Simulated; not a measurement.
# Which is lower?

Two relaxed structures of C3H5N, singlet (PBE0-D4/def2-TZVP; forces vanish, vibrations not checked).

A:

```csv
atom,x (Å),y (Å),z (Å)
C1,0.4237,-0.4841,-0.0964
C2,0.0667,0.5227,0.6568
N3,-0.9029,1.4852,0.3583
C4,0.8186,-1.4634,-0.8574
H5,-1.4367,1.7758,1.1636
H6,-1.5139,1.2184,-0.3993
H7,0.6034,0.6952,1.5864
H8,0.4120,-2.4672,-0.7563
H9,1.5739,-1.3204,-1.6273
```

B:

C1  (-0.786, 1.152, 0.221)
C2  (0.076, 0.335, 0.822)
N3  (0.297, -0.992, 0.469)
C4  (0.616, -1.278, -0.717)
H5  (-0.954, 2.151, 0.599)
H6  (-1.379, 0.822, -0.625)
H7  (0.609, 0.646, 1.716)
H8  (0.730, -2.323, -1.000)
H9  (0.790, -0.513, -1.485)
(Å)

Basis: def2-TZVPP; cores frozen in the correlated methods. B3LYP uses VWN-RPA correlation.

(1) Which structure is lower at CCSD(T), and by how much? (An estimate is asked for; the value comes from the calculation.)

T1 diagnostic: at most 0.013. The restricted Hartree–Fock reference is unstable towards an unrestricted one at one or more of these structures.

Answers

(1) By the calculation: B, by 9.79 kcal/mol (electronic energy, against the other). By their contacts, A is C₃H₅N (C=C=CN) and B is C₃H₅N (C=CN=C).

All methods give the same order:

```csv
method,E(B) − E(A) (kcal/mol)
PBE-D4,-6.24
r2SCAN-D4,-6.67
PBE0-D4,-6.48
B3LYP-D4,-7.58
wB97M-V,-7.69
HF,-10.54
MP2,-9.43
CCSD,-9.53
CCSD(T),-9.79
```

For scale, one of the runs: CCSD(T)/def2-TZVPP, 194 basis functions, launched by `dft run in.yaml --threads 2 --pin off --events-out ev --progress --plain --max-ram 4352MiB`. Time: 74 s of wall clock on 2 CPU threads of an Arm Neoverse V1; the host was shared. Peak host memory: 2.3 GiB.
